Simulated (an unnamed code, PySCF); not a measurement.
Molecule: thiophen-3-ylsilane, C4H6SSi, charge 0, multiplicity 1. 
Structure (B3LYP-D3(BJ)/def2-TZVP (unnamed code) minimum search):
SMILES: [SiH3]c1ccsc1
```xyz
12

Si     2.3513    -0.3340     0.3570
C      0.5144    -0.1307     0.1386
C     -0.4977    -0.8308     0.8716
C     -1.7652    -0.4868     0.5069
S     -1.7627     0.6982    -0.7382
C     -0.0460     0.7320    -0.7693
H      2.7605     0.0025     1.7421
H      2.7649    -1.7329     0.0905
H      3.0466     0.5686    -0.5895
H     -0.2868    -1.5616     1.6401
H     -2.6960    -0.8625     0.8993
H      0.4635     1.3879    -1.4571
```
Unstable Hartree-Fock reference: [SiH3]c1ccsc1.

Wanted: enthalpy of formation at 298 K (from the atomisation energy, B3LYP-D3(BJ)/def2-TZVP harmonic zero-point and thermal terms from PySCF, and the atoms' enthalpies of formation in the G2/97 table, which holds older values for B and Si; no spin-orbit terms, and no core term in the frozen-core levels), in kJ/mol. Correlated levels leave the core frozen unless marked. UHF or UKS for open shells. Spin-orbit coupling is left out. Non-relativistic. The coupled-cluster limit lacks core correlation, which all-electron functionals hold. CBS marks a two-point X^-3 extrapolation of the correlation energy; Hartree-Fock from the larger set.

```json
[
 {"level": "HF/STO-3G", "program": "unnamed code", "enthalpy of formation at 298 K (kJ/mol)": "635.9"},
 {"level": "PBE-D4/def2-TZVPD", "program": "unnamed code + dftd4", "enthalpy of formation at 298 K (kJ/mol)": "0.2"},
 {"level": "revPBE-D4/def2-TZVPD", "program": "unnamed code + dftd4", "enthalpy of formation at 298 K (kJ/mol)": "112.6"},
 {"level": "revPBE/def2-TZVPD", "program": "unnamed code", "enthalpy of formation at 298 K (kJ/mol)": "218.7"},
 {"level": "r2SCAN/def2-TZVPD", "program": "unnamed code", "enthalpy of formation at 298 K (kJ/mol)": "117.4"},
 {"level": "B97M-V/def2-TZVPD", "program": "unnamed code", "enthalpy of formation at 298 K (kJ/mol)": "115.4"},
 {"level": "PBE0/6-31G*", "program": "unnamed code", "enthalpy of formation at 298 K (kJ/mol)": "145.7"}
]
```

Question: Predict the CCSD(T)/CBS(cc-pV(T+d)Z,cc-pV(Q+d)Z) result (unnamed code).

Answer: 147.9 kJ/mol, so PBE0/6-31G* differs from it by -2.2 kJ/mol.
